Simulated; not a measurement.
Species: selenium atom, Se (charge 0, triplet).

Basis-set convergence of Hartree-Fock and CCSD correlation energies (hartree) with the program. Cores are frozen in the correlated levels unless marked. Open shells are spin-unrestricted. Spin-orbit coupling is left out. The frozen core is the preceding noble-gas configuration, with the filled d and f shells of earlier blocks. Non-relativistic.

```
basis        functions        E(HF)  E(corr, CCSD)
-----------  ---------  -----------  -------------
def2-SVPD           41  -2399.53220       -0.09438
def2-TZVPPD         57  -2399.82760       -0.11928
def2-QZVPPD         98  -2399.87472       -0.12789
```

Extrapolating the two largest sets (X = 3 and 4) as X^-3: E(corr) = (64·(-0.12789) - 27·(-0.11928))/37 = -0.1342 Eh, an estimate of the basis-set limit. The largest set recovers 95.3 % of it, the smallest 70.3 %.
